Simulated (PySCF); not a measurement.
# AlH₆NSi: core binding energies at several levels of theory, part 2 of 3

PySCF 2.14.0. Atoms count from 0. Earlier steps stand in the parts before.

### Step 6. Core-electron binding energies: PBE, X2C

What the job is given:

```
{"job": {"kind": "xps", "xc": "PBE"}, "charge": 0, "multiplicity": 1}
Al     1.806816    -0.038438    -0.006795
N      0.130983     0.024364     0.620385
Si    -1.387016     0.011741    -0.235804
H      2.982365     0.010516     1.057668
H      2.008787    -0.138394    -1.574841
H      0.036247     0.095329     1.632850
H     -2.249477    -1.150578     0.152262
H     -2.189074     1.252479     0.014198
H     -1.081247    -0.084355    -1.693922
```

With the program's defaults for keys left out, this is: delta-SCF UKS PBE, pcX-2 on the ionised atom, pcseg-1 elsewhere, spin-free X2C.

Standard output:

```text
ground state, core basis on atom 0 (Al), 122 functions
  cycle   1  E = -590.88634391  |g| = 5.53e-01
  cycle   2  E = -590.49202923  |g| = 1.33e+00
  cycle   3  E = -590.95079300  |g| = 1.37e-01
  cycle   4  E = -590.95743004  |g| = 2.54e-02
  cycle   5  E = -590.95764902  |g| = 6.79e-03
  cycle   6  E = -590.95766578  |g| = 1.37e-03
  cycle   7  E = -590.95766495  |g| = 3.84e-04
  E(ground) = -590.95787025 Eh
hole in Al 1s of atom 0
  cycle   1  E = -532.45876976  |g| = 4.04e+00
  cycle   2  E = -531.52532200  |g| = 2.40e+00
  cycle   3  E = -532.01588236  |g| = 1.36e+00
  cycle   4  E = -533.45596274  |g| = 2.03e-01
  cycle   5  E = -533.47179832  |g| = 1.25e-01
  cycle   6  E = -533.48238571  |g| = 3.19e-02
  cycle   7  E = -533.48251138  |g| = 2.67e-02
  cycle   8  E = -533.48289750  |g| = 2.31e-03
  cycle   9  E = -533.48290022  |g| = 7.04e-04
  cycle  10  E = -533.48290112  |g| = 1.66e-04
  E(ion) = -533.48306836 Eh   <S^2> = 0.7522   hole on atom = 1.000   binding energy = 1563.969 eV
hole in Al 2p of atom 0
  cycle   1  E = -587.73411241  |g| = 1.07e+00
  cycle   2  E = -586.78603901  |g| = 1.33e+00
  cycle   3  E = -587.85843914  |g| = 3.91e-01
  cycle   4  E = -587.98914105  |g| = 2.00e-01
  cycle   5  E = -587.99497333  |g| = 1.71e-01
  cycle   6  E = -588.00864867  |g| = 2.87e-02
  cycle   7  E = -588.00921904  |g| = 3.51e-03
  cycle   8  E = -588.00922819  |g| = 1.20e-03
  cycle   9  E = -588.00923041  |g| = 3.75e-04
  E(ion) = -588.00939404 Eh   <S^2> = 0.7577   hole on atom = 1.003   binding energy = 80.232 eV
  2p3/2 = 79.915 eV   2p1/2 = 80.388 eV
ground state, core basis on atom 1 (N), 111 functions
  cycle   1  E = -590.92656598  |g| = 9.19e-02
  cycle   2  E = -590.92625906  |g| = 4.44e-02
  cycle   3  E = -590.92557324  |g| = 7.17e-02
  cycle   4  E = -590.92670447  |g| = 3.93e-03
  cycle   5  E = -590.92671133  |g| = 4.94e-04
  E(ground) = -590.92668520 Eh
hole in N 1s of atom 1
  cycle   1  E = -575.39262973  |g| = 1.89e+00
  cycle   2  E = -574.39873528  |g| = 2.32e+00
  cycle   3  E = -576.05777042  |g| = 3.79e-01
  cycle   4  E = -576.10712007  |g| = 1.00e-01
  cycle   5  E = -576.11165960  |g| = 1.34e-02
  cycle   6  E = -576.11176806  |g| = 3.40e-03
  cycle   7  E = -576.11177307  |g| = 4.83e-04
  E(ion) = -576.11201437 Eh   <S^2> = 0.7591   hole on atom = 1.000   binding energy = 403.128 eV
ground state, core basis on atom 2 (Si), 122 functions
  cycle   1  E = -590.98235400  |g| = 2.70e-01
  cycle   2  E = -590.98167827  |g| = 7.89e-02
  cycle   3  E = -590.97891841  |g| = 1.31e-01
  cycle   4  E = -590.98267063  |g| = 2.28e-02
  cycle   5  E = -590.98278132  |g| = 2.04e-03
  cycle   6  E = -590.98278306  |g| = 1.69e-04
  E(ground) = -590.98293844 Eh
hole in Si 1s of atom 2
  cycle   1  E = -522.15479626  |g| = 4.41e+00
  cycle   2  E = -520.60956935  |g| = 2.62e+00
  cycle   3  E = -517.04486853  |g| = 2.37e+00
  cycle   4  E = -523.13379241  |g| = 4.24e-01
  cycle   5  E = -523.16042225  |g| = 3.96e-01
  cycle   6  E = -523.22233133  |g| = 1.52e-01
  cycle   7  E = -523.23575283  |g| = 1.40e-02
  cycle   8  E = -523.23586196  |g| = 4.73e-03
  cycle   9  E = -523.23587597  |g| = 8.16e-04
  cycle  10  E = -523.23587704  |g| = 1.42e-04
  E(ion) = -523.23605694 Eh   <S^2> = 0.7514   hole on atom = 1.000   binding energy = 1843.487 eV
hole in Si 2p of atom 2
  cycle   1  E = -586.74244134  |g| = 1.23e+00
  cycle   2  E = -585.33161851  |g| = 1.63e+00
  cycle   3  E = -586.84933571  |g| = 5.20e-01
  cycle   4  E = -587.04171677  |g| = 2.38e-01
  cycle   5  E = -587.04789431  |g| = 2.09e-01
  cycle   6  E = -587.06811096  |g| = 2.49e-02
  cycle   7  E = -587.06855483  |g| = 2.80e-03
  cycle   8  E = -587.06856038  |g| = 9.63e-04
  cycle   9  E = -587.06856149  |g| = 1.69e-04
  E(ion) = -587.06875372 Eh   <S^2> = 0.7516   hole on atom = 1.002   binding energy = 106.510 eV
  2p3/2 = 106.286 eV   2p1/2 = 106.910 eV
```

Wall time 8.3 s (1 thread of Arm Neoverse V1, shared host); peak memory 0.44 GiB.

The holes in one table. −ε is the ground-state orbital energy:

| hole | stands for | environment | ΔSCF (eV; 2p as the shell's mean) | −ε (eV) | ⟨S²⟩ |
| --- | --- | --- | --- | --- | --- |
| Al1s on Al0 | Al0 | aluminium bonded to N, 2 H | 1563.97 | 1509.3 | 0.752 |
| Al2p on Al0 | Al0 | aluminium bonded to N, 2 H | 80.07 | 68.6 | 0.758 |
| N1s on N1 | N1 | nitrogen bonded to Al, Si, H | 403.13 | 380.3 | 0.759 |
| Si1s on Si2 | Si2 | silicon bonded to N, 3 H | 1843.49 | 1783.6 | 0.751 |
| Si2p on Si2 | Si2 | silicon bonded to N, 3 H | 106.49 | 94.1 | 0.752 |

With the spin-orbit splitting: Al0 2p3/2 79.92, 2p1/2 80.39 eV; Si2 2p3/2 106.29, 2p1/2 106.91 eV. The table gives each 2p level as the mean over the whole 2p shell (two parts 2p3/2, one part 2p1/2), which differs a little from the single hole in the log.

### Step 7. Core-electron binding energies: HF, X2C

Settings changed since step 6:

```diff
@@ -1,2 +1,2 @@
-{"job": {"kind": "xps", "xc": "PBE"}, "charge": 0, "multiplicity": 1}
+{"job": {"kind": "xps", "xc": "HF"}, "charge": 0, "multiplicity": 1}
 Al     1.806816    -0.038438    -0.006795
```

With the program's defaults for keys left out, this is: delta-SCF UKS HF, pcX-2 on the ionised atom, pcseg-1 elsewhere, spin-free X2C.

Standard output:

```text
ground state, core basis on atom 0 (Al), 122 functions
  cycle   1  E = -589.78480592  |g| = 3.33e-01
  cycle   2  E = -589.82199494  |g| = 1.37e-01
  cycle   3  E = -589.82701345  |g| = 5.66e-02
  cycle   4  E = -589.82798186  |g| = 5.68e-03
  cycle   5  E = -589.82799806  |g| = 1.49e-03
  cycle   6  E = -589.82799958  |g| = 4.47e-04
  E(ground) = -589.82799958 Eh
hole in Al 1s of atom 0
  cycle   1  E = -531.24173090  |g| = 3.95e+00
  cycle   2  E = -532.14793076  |g| = 9.48e-01
  cycle   3  E = -532.22113160  |g| = 7.37e-02
  cycle   4  E = -532.22228860  |g| = 3.40e-02
  cycle   5  E = -532.22279316  |g| = 5.96e-03
  cycle   6  E = -532.22282457  |g| = 2.22e-03
  cycle   7  E = -532.22283550  |g| = 1.48e-03
  cycle   8  E = -532.22284501  |g| = 8.19e-04
  cycle   9  E = -532.22284904  |g| = 4.67e-04
  E(ion) = -532.22284904 Eh   <S^2> = 0.7550   hole on atom = 1.000   binding energy = 1567.516 eV
hole in Al 2p of atom 0
  cycle   1  E = -586.63215729  |g| = 1.05e+00
  cycle   2  E = -586.87705665  |g| = 3.14e-01
  cycle   3  E = -586.89001254  |g| = 2.95e-02
  cycle   4  E = -586.89042420  |g| = 1.75e-02
  cycle   5  E = -586.89059871  |g| = 5.50e-03
  cycle   6  E = -586.89067411  |g| = 3.92e-03
  cycle   7  E = -586.89074486  |g| = 2.64e-03
  cycle   8  E = -586.89079717  |g| = 9.27e-04
  cycle   9  E = -586.89080195  |g| = 3.34e-04
  E(ion) = -586.89080195 Eh   <S^2> = 0.7671   hole on atom = 1.003   binding energy = 79.925 eV
  2p3/2 = 79.746 eV   2p1/2 = 80.148 eV
ground state, core basis on atom 1 (N), 111 functions
  cycle   1  E = -589.79667295  |g| = 3.22e-02
  cycle   2  E = -589.79677916  |g| = 6.23e-03
  cycle   3  E = -589.79678544  |g| = 3.67e-03
  cycle   4  E = -589.79678828  |g| = 3.83e-04
  E(ground) = -589.79678828 Eh
hole in N 1s of atom 1
  cycle   1  E = -574.25910544  |g| = 1.85e+00
  cycle   2  E = -574.67170480  |g| = 1.05e+00
  cycle   3  E = -574.96760668  |g| = 1.05e-01
  cycle   4  E = -574.97149506  |g| = 2.06e-02
  cycle   5  E = -574.97203690  |g| = 1.03e-02
  cycle   6  E = -574.97222472  |g| = 2.89e-03
  cycle   7  E = -574.97223879  |g| = 7.87e-04
  cycle   8  E = -574.97223977  |g| = 2.69e-04
  E(ion) = -574.97223977 Eh   <S^2> = 0.7773   hole on atom = 1.000   binding energy = 403.397 eV
ground state, core basis on atom 2 (Si), 122 functions
  cycle   1  E = -589.85239757  |g| = 7.57e-02
  cycle   2  E = -589.85266998  |g| = 1.52e-02
  cycle   3  E = -589.85270287  |g| = 8.01e-03
  cycle   4  E = -589.85271721  |g| = 9.54e-04
  cycle   5  E = -589.85271760  |g| = 2.45e-04
  E(ground) = -589.85271760 Eh
hole in Si 1s of atom 2
  cycle   1  E = -520.90811090  |g| = 4.31e+00
  cycle   2  E = -521.85327712  |g| = 9.98e-01
  cycle   3  E = -521.94731340  |g| = 8.72e-02
  cycle   4  E = -521.94934112  |g| = 2.68e-02
  cycle   5  E = -521.94967095  |g| = 7.58e-03
  cycle   6  E = -521.94971740  |g| = 3.01e-03
  cycle   7  E = -521.94973375  |g| = 1.54e-03
  cycle   8  E = -521.94974053  |g| = 5.64e-04
  cycle   9  E = -521.94974148  |g| = 1.83e-04
  E(ion) = -521.94974148 Eh   <S^2> = 0.7545   hole on atom = 1.000   binding energy = 1847.734 eV
hole in Si 2p of atom 2
  cycle   1  E = -585.62207797  |g| = 1.20e+00
  cycle   2  E = -585.90705053  |g| = 3.89e-01
  cycle   3  E = -585.93396813  |g| = 3.31e-02
  cycle   4  E = -585.93451550  |g| = 1.57e-02
  cycle   5  E = -585.93468908  |g| = 7.08e-03
  cycle   6  E = -585.93476157  |g| = 3.71e-03
  cycle   7  E = -585.93479643  |g| = 1.42e-03
  cycle   8  E = -585.93480213  |g| = 4.10e-04
  E(ion) = -585.93480213 Eh   <S^2> = 0.7605   hole on atom = 1.002   binding energy = 106.612 eV
  2p3/2 = 106.406 eV   2p1/2 = 107.000 eV
```

It took 7.3 s on 1 thread of Arm Neoverse V1, shared host; peak memory 0.44 GiB.

The holes in one table. −ε is the ground-state orbital energy:

| hole | stands for | environment | ΔSCF (eV; 2p as the shell's mean) | −ε (eV) | ⟨S²⟩ |
| --- | --- | --- | --- | --- | --- |
| Al1s on Al0 | Al0 | aluminium bonded to N, 2 H | 1567.52 | 1594.2 | 0.755 |
| Al2p on Al0 | Al0 | aluminium bonded to N, 2 H | 79.88 | 86.9 | 0.767 |
| N1s on N1 | N1 | nitrogen bonded to Al, Si, H | 403.40 | 422.8 | 0.777 |
| Si1s on Si2 | Si2 | silicon bonded to N, 3 H | 1847.73 | 1876.1 | 0.755 |
| Si2p on Si2 | Si2 | silicon bonded to N, 3 H | 106.60 | 115.1 | 0.761 |

With the spin-orbit splitting: Al0 2p3/2 79.75, 2p1/2 80.15 eV; Si2 2p3/2 106.41, 2p1/2 107.00 eV. The table gives each 2p level as the mean over the whole 2p shell (two parts 2p3/2, one part 2p1/2), which differs a little from the single hole in the log.

### Step 8. Core holes by ΔSCF: SCAN, X2C

Settings changed since step 7:

```diff
@@ -1,2 +1,2 @@
-{"job": {"kind": "xps", "xc": "HF"}, "charge": 0, "multiplicity": 1}
+{"job": {"kind": "xps", "basis": "pcX-1"}, "charge": 0, "multiplicity": 1}
 Al     1.806816    -0.038438    -0.006795
```

With the program's defaults for keys left out, this is: delta-SCF UKS SCAN, pcX-1 on the ionised atom, pcseg-1 elsewhere, spin-free X2C.

Standard output:

```text
ground state, core basis on atom 0 (Al), 102 functions
  cycle   1  E = -591.22638485  |g| = 5.38e-01
  cycle   2  E = -590.99205775  |g| = 1.08e+00
  cycle   3  E = -591.28906674  |g| = 1.04e-01
  cycle   4  E = -591.29287475  |g| = 1.79e-02
  cycle   5  E = -591.29298036  |g| = 4.10e-03
  cycle   6  E = -591.29298758  |g| = 1.12e-03
  cycle   7  E = -591.29298817  |g| = 3.51e-04
  E(ground) = -591.32108459 Eh
hole in Al 1s of atom 0
  cycle   1  E = -532.70891794  |g| = 3.97e+00
  cycle   2  E = -532.21830183  |g| = 2.12e+00
  cycle   3  E = -533.22603946  |g| = 7.57e-01
  cycle   4  E = -533.67112399  |g| = 2.44e-01
  cycle   5  E = -533.67424616  |g| = 2.39e-01
  cycle   6  E = -533.70282286  |g| = 4.49e-02
  cycle   7  E = -533.70382684  |g| = 5.42e-03
  cycle   8  E = -533.70384482  |g| = 2.14e-03
  cycle   9  E = -533.70384940  |g| = 6.39e-04
  cycle  10  E = -533.70384899  |g| = 3.43e-04
  E(ion) = -533.73581097 Eh   <S^2> = 0.7531   hole on atom = 1.000   binding energy = 1566.975 eV
hole in Al 2p of atom 0
  cycle   1  E = -588.04202122  |g| = 1.06e+00
  cycle   2  E = -587.46492601  |g| = 1.13e+00
  cycle   3  E = -588.19591082  |g| = 3.62e-01
  cycle   4  E = -588.29258254  |g| = 2.00e-01
  cycle   5  E = -588.30848487  |g| = 9.17e-02
  cycle   6  E = -588.31273492  |g| = 2.04e-02
  cycle   7  E = -588.31301685  |g| = 2.96e-03
  cycle   8  E = -588.31302606  |g| = 1.32e-03
  cycle   9  E = -588.31303156  |g| = 8.45e-04
  cycle  10  E = -588.31303329  |g| = 3.21e-04
  E(ion) = -588.34824711 Eh   <S^2> = 0.7598   hole on atom = 1.003   binding energy = 80.895 eV
  2p3/2 = 80.443 eV   2p1/2 = 81.001 eV
ground state, core basis on atom 1 (N), 90 functions
  cycle   1  E = -591.21681826  |g| = 3.87e-02
  cycle   2  E = -591.21614713  |g| = 6.55e-02
  cycle   3  E = -591.21709887  |g| = 7.51e-03
  cycle   4  E = -591.21711235  |g| = 1.75e-03
  cycle   5  E = -591.21711278  |g| = 2.58e-04
  E(ground) = -591.28042607 Eh
hole in N 1s of atom 1
  cycle   1  E = -575.65544733  |g| = 1.86e+00
  cycle   2  E = -575.03159928  |g| = 2.04e+00
  cycle   3  E = -576.32596441  |g| = 3.67e-01
  cycle   4  E = -576.37007809  |g| = 5.37e-02
  cycle   5  E = -576.37129958  |g| = 1.21e-02
  cycle   6  E = -576.37137887  |g| = 2.55e-03
  cycle   7  E = -576.37138447  |g| = 9.33e-04
  cycle   8  E = -576.37138416  |g| = 1.90e-04
  E(ion) = -576.43318783 Eh   <S^2> = 0.7651   hole on atom = 1.000   binding energy = 404.014 eV
ground state, core basis on atom 2 (Si), 102 functions
  cycle   1  E = -591.31421573  |g| = 1.85e-01
  cycle   2  E = -591.31353660  |g| = 7.11e-02
  cycle   3  E = -591.31248038  |g| = 9.32e-02
  cycle   4  E = -591.31459678  |g| = 8.22e-03
  cycle   5  E = -591.31460732  |g| = 5.08e-04
  cycle   6  E = -591.31460778  |g| = 1.23e-04
  E(ground) = -591.33798524 Eh
hole in Si 1s of atom 2
  cycle   1  E = -522.38286580  |g| = 4.35e+00
  cycle   2  E = -522.42880499  |g| = 2.11e+00
  cycle   3  E = -523.13451659  |g| = 6.71e-01
  cycle   4  E = -523.41379289  |g| = 1.79e-01
  cycle   5  E = -523.43171723  |g| = 5.08e-02
  cycle   6  E = -523.43216091  |g| = 4.29e-02
  cycle   7  E = -523.43303737  |g| = 5.59e-03
  cycle   8  E = -523.43305685  |g| = 1.05e-03
  cycle   9  E = -523.43305843  |g| = 2.33e-04
  E(ion) = -523.46450941 Eh   <S^2> = 0.7521   hole on atom = 1.000   binding energy = 1846.931 eV
hole in Si 2p of atom 2
  cycle   1  E = -587.03993509  |g| = 1.22e+00
  cycle   2  E = -586.98011474  |g| = 1.01e+00
  cycle   3  E = -587.33053673  |g| = 2.07e-01
  cycle   4  E = -587.35053421  |g| = 1.15e-01
  cycle   5  E = -587.35571181  |g| = 4.77e-02
  cycle   6  E = -587.35691058  |g| = 3.11e-03
  cycle   7  E = -587.35691384  |g| = 1.08e-03
  cycle   8  E = -587.35691369  |g| = 1.53e-04
  E(ion) = -587.39142598 Eh   <S^2> = 0.7514   hole on atom = 1.003   binding energy = 107.391 eV
  2p3/2 = 107.166 eV   2p1/2 = 107.787 eV
```

It took 11 s on 1 thread of Arm Neoverse V1, shared host; peak memory 0.44 GiB.

The holes in one table. −ε is the ground-state orbital energy:

| hole | stands for | environment | ΔSCF (eV; 2p as the shell's mean) | −ε (eV) | ⟨S²⟩ |
| --- | --- | --- | --- | --- | --- |
| Al1s on Al0 | Al0 | aluminium bonded to N, 2 H | 1566.98 | 1518.1 | 0.753 |
| Al2p on Al0 | Al0 | aluminium bonded to N, 2 H | 80.63 | 70.7 | 0.760 |
| N1s on N1 | N1 | nitrogen bonded to Al, Si, H | 404.01 | 385.3 | 0.765 |
| Si1s on Si2 | Si2 | silicon bonded to N, 3 H | 1846.93 | 1793.5 | 0.752 |
| Si2p on Si2 | Si2 | silicon bonded to N, 3 H | 107.37 | 96.4 | 0.751 |

With the spin-orbit splitting: Al0 2p3/2 80.44, 2p1/2 81.00 eV; Si2 2p3/2 107.17, 2p1/2 107.79 eV. The table gives each 2p level as the mean over the whole 2p shell (two parts 2p3/2, one part 2p1/2), which differs a little from the single hole in the log.

### Step 9. Core-electron binding energies: SCAN, X2C

Settings changed since step 8:

```diff
@@ -1,2 +1,2 @@
-{"job": {"kind": "xps", "basis": "pcX-1"}, "charge": 0, "multiplicity": 1}
+{"job": {"kind": "xps", "basis": "def2-TZVP"}, "charge": 0, "multiplicity": 1}
 Al     1.806816    -0.038438    -0.006795
```

Method: delta-SCF UKS SCAN, def2-TZVP on the ionised atom, pcseg-1 elsewhere, spin-free X2C.

Standard output:

```text
ground state, core basis on atom 0 (Al), 99 functions
  cycle   1  E = -591.18935700  |g| = 5.44e-01
  cycle   2  E = -590.95561274  |g| = 1.08e+00
  cycle   3  E = -591.25372996  |g| = 1.04e-01
  cycle   4  E = -591.25750027  |g| = 1.86e-02
  cycle   5  E = -591.25761400  |g| = 4.26e-03
  cycle   6  E = -591.25761776  |g| = 1.24e-03
  cycle   7  E = -591.25762136  |g| = 3.33e-04
  E(ground) = -591.28685529 Eh
hole in Al 1s of atom 0
  cycle   1  E = -532.66046790  |g| = 2.89e+00
  cycle   2  E = -532.15424298  |g| = 1.83e+00
  cycle   3  E = -533.19018820  |g| = 6.35e-01
  cycle   4  E = -533.55127148  |g| = 1.73e-01
  cycle   5  E = -533.55035066  |g| = 1.80e-01
  cycle   6  E = -533.56604767  |g| = 4.81e-02
  cycle   7  E = -533.56742409  |g| = 3.53e-03
  cycle   8  E = -533.56743656  |g| = 1.54e-03
  cycle   9  E = -533.56743714  |g| = 6.65e-04
  cycle  10  E = -533.56743789  |g| = 3.54e-04
  E(ion) = -533.60024710 Eh   <S^2> = 0.7528   hole on atom = 1.000   binding energy = 1569.733 eV
hole in Al 2p of atom 0
  cycle   1  E = -588.00608837  |g| = 1.04e+00
  cycle   2  E = -587.42747638  |g| = 1.08e+00
  cycle   3  E = -588.14468212  |g| = 3.71e-01
  cycle   4  E = -588.25257929  |g| = 1.85e-01
  cycle   5  E = -588.26644200  |g| = 8.80e-02
  cycle   6  E = -588.27026977  |g| = 2.30e-02
  cycle   7  E = -588.27061660  |g| = 3.30e-03
  cycle   8  E = -588.27063241  |g| = 1.50e-03
  cycle   9  E = -588.27064030  |g| = 9.82e-04
  cycle  10  E = -588.27064292  |g| = 3.84e-04
  E(ion) = -588.30734189 Eh   <S^2> = 0.7607   hole on atom = 1.003   binding energy = 81.077 eV
  2p3/2 = 80.622 eV   2p1/2 = 81.180 eV
ground state, core basis on atom 1 (N), 97 functions
  cycle   1  E = -591.24830538  |g| = 1.62e-02
  cycle   2  E = -591.24833293  |g| = 8.95e-03
  cycle   3  E = -591.24834944  |g| = 4.67e-03
  cycle   4  E = -591.24835493  |g| = 2.46e-03
  cycle   5  E = -591.24835513  |g| = 2.47e-04
  E(ground) = -591.31200148 Eh
hole in N 1s of atom 1
  cycle   1  E = -575.68198761  |g| = 1.81e+00
  cycle   2  E = -575.10209791  |g| = 1.85e+00
  cycle   3  E = -576.31046132  |g| = 4.30e-01
  cycle   4  E = -576.37962400  |g| = 6.17e-02
  cycle   5  E = -576.38137300  |g| = 9.42e-03
  cycle   6  E = -576.38142513  |g| = 2.82e-03
  cycle   7  E = -576.38143191  |g| = 7.51e-04
  cycle   8  E = -576.38143152  |g| = 2.49e-04
  E(ion) = -576.44331684 Eh   <S^2> = 0.7644   hole on atom = 1.000   binding energy = 404.598 eV
ground state, core basis on atom 2 (Si), 99 functions
  cycle   1  E = -591.26258513  |g| = 4.91e-02
  cycle   2  E = -591.26259044  |g| = 3.94e-02
  cycle   3  E = -591.26278668  |g| = 1.29e-02
  cycle   4  E = -591.26282818  |g| = 2.83e-03
  cycle   5  E = -591.26282831  |g| = 5.27e-04
  cycle   6  E = -591.26282933  |g| = 4.86e-05
  E(ground) = -591.28706697 Eh
hole in Si 1s of atom 2
  cycle   1  E = -522.31220944  |g| = 2.95e+00
  cycle   2  E = -521.71235433  |g| = 1.92e+00
  cycle   3  E = -522.70075688  |g| = 8.18e-01
  cycle   4  E = -523.20804054  |g| = 2.69e-01
  cycle   5  E = -523.20731772  |g| = 2.67e-01
  cycle   6  E = -523.24272917  |g| = 3.29e-02
  cycle   7  E = -523.24340241  |g| = 4.85e-03
  cycle   8  E = -523.24341989  |g| = 1.49e-03
  cycle   9  E = -523.24342101  |g| = 4.87e-04
  E(ion) = -523.27549793 Eh   <S^2> = 0.7519   hole on atom = 1.000   binding energy = 1850.689 eV
hole in Si 2p of atom 2
  cycle   1  E = -586.98792746  |g| = 1.18e+00
  cycle   2  E = -586.84177100  |g| = 1.00e+00
  cycle   3  E = -587.25951013  |g| = 2.49e-01
  cycle   4  E = -587.29515080  |g| = 1.15e-01
  cycle   5  E = -587.29996371  |g| = 5.71e-02
  cycle   6  E = -587.30163974  |g| = 4.81e-03
  cycle   7  E = -587.30165446  |g| = 1.12e-03
  cycle   8  E = -587.30165729  |g| = 2.71e-04
  E(ion) = -587.33867055 Eh   <S^2> = 0.7514   hole on atom = 1.003   binding energy = 107.441 eV
  2p3/2 = 107.223 eV   2p1/2 = 107.834 eV
```

Wall time 12 s (1 thread of Arm Neoverse V1, shared host); peak memory 0.44 GiB.

Binding energies by hole, beside the orbital energy of the ground state; the difference holds orbital relaxation and, for a density functional, its self-interaction error:

| hole | stands for | environment | ΔSCF (eV; 2p as the shell's mean) | −ε (eV) | ⟨S²⟩ |
| --- | --- | --- | --- | --- | --- |
| Al1s on Al0 | Al0 | aluminium bonded to N, 2 H | 1569.73 | 1518.7 | 0.753 |
| Al2p on Al0 | Al0 | aluminium bonded to N, 2 H | 80.81 | 70.7 | 0.761 |
| N1s on N1 | N1 | nitrogen bonded to Al, Si, H | 404.60 | 385.4 | 0.764 |
| Si1s on Si2 | Si2 | silicon bonded to N, 3 H | 1850.69 | 1794.5 | 0.752 |
| Si2p on Si2 | Si2 | silicon bonded to N, 3 H | 107.43 | 96.4 | 0.751 |

With the spin-orbit splitting: Al0 2p3/2 80.62, 2p1/2 81.18 eV; Si2 2p3/2 107.22, 2p1/2 107.83 eV. The table gives each 2p level as the mean over the whole 2p shell (two parts 2p3/2, one part 2p1/2), which differs a little from the single hole in the log.

(Continued in part 3 of 3.)
